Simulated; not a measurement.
in.yaml

```yaml
crystal:
  periodic: [false, false, false]
  atoms:
    - {symbol: Al, position_ang: [0.000000, 0.000000, 0.000000]}
    - {symbol: As, position_ang: [0.000000, 0.000000, 2.305200]}
basis:
  gaussian: {orbitals: def2-mTZVP}
total_charge: 1
magnetization: {spin_polarized: false, initial_magnetization: 3}
correlation: {method: mp2, frozen_orbitals: {Al: 0}}
scf: {lower_state_search: off}
```

```sh
$ dft run in.yaml --threads 1 --pin off --events-out ev --progress --plain --max-ram 2393MiB
```

How does this run end?

Refused. The input was made wrong on purpose (wrong frozen-orbital counts), so the run isn't a sound calculation of what was asked.
```
these checks for a lower state are left out or cut short: stability, starts, cluster_reference, orbital_swaps, neighbouring_geometries, increment
Error: "frozen_orbitals" has no count for As
```

Time and hardware: the MP2/def2-mTZVP run behind this (2 atoms in its input) lasted 0.06 s of wall time on one thread of Arm Neoverse V2. The host was shared, and the program was a development build.
